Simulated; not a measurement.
C$_{2}$H$_{2}$Cl, charge -1, singlet, at the geometry of the source list (a gas-phase anion, which may not be bound at this level), atoms displaced at random by about 0.03 Å a coordinate; HF/cc-pVDZ, gradient.

The program was given this input:
Input:
```yaml
crystal:
  periodic: [false, false, false]
  atoms:
    - {symbol: C, position_ang: [-0.30110318, -0.17867468, -0.02532892]}
    - {symbol: C, position_ang: [0.97695770, 0.13519787, 0.07414826]}
    - {symbol: Cl, position_ang: [-0.92698807, -1.74323116, -0.01125698]}
    - {symbol: H, position_ang: [-1.06690448, 0.62705555, -0.01162204]}
    - {symbol: H, position_ang: [1.34826343, 1.16414069, -0.02563831]}
basis:
  gaussian:
    orbitals: cc-pVDZ
hamiltonian:
  xc: hf
total_charge: -1
output: {forces: true}
```

Output, abridged:

```
Functional definition: HF
545 factors; integrals over basis functions are off by at most 1.3e-3 eV
mean field evaluation 1: about -14589.9406 eV, gradient 3.1e1 eV
mean field evaluation 2: about -14589.9433 eV, gradient 3.1e1 eV
mean field evaluation 4: about -14593.0041 eV, gradient 3.0e0 eV
mean field evaluation 8: about -14593.0823 eV, gradient 1.8e-1 eV
mean field -14593.08257987 eV, -536.2858932635 hartree, gradient 2.3e-5 eV, S^2 0.000000; 0 other end points of the search recorded, 0 dependent functions left out
the calculation of the forces begins
reference -14593.08257987 eV, -536.2858932635 hartree; 16, 16 occupied and 40, 40 virtual orbitals, 545 factors
Total energy: -14593.08257987 eV, -536.2858932635 hartree
Atom 0 at    -0.301103    -0.178675    -0.025329 Å, force     1.023989     5.556192     0.268348 eV/Å
Atom 1 at     0.976958     0.135198     0.074148 Å, force     1.936837    -2.123200    -0.298648 eV/Å
Atom 2 at    -0.926988    -1.743231    -0.011257 Å, force    -1.305071    -2.917942     0.135028 eV/Å
Atom 3 at    -1.066904     0.627056    -0.011622 Å, force    -0.536130    -1.014895    -0.333823 eV/Å
Atom 4 at     1.348263     1.164141    -0.025638 Å, force    -1.119624     0.499845     0.229095 eV/Å
Dipole moment:    -0.811342    -0.252584    -0.041117 e Å
```
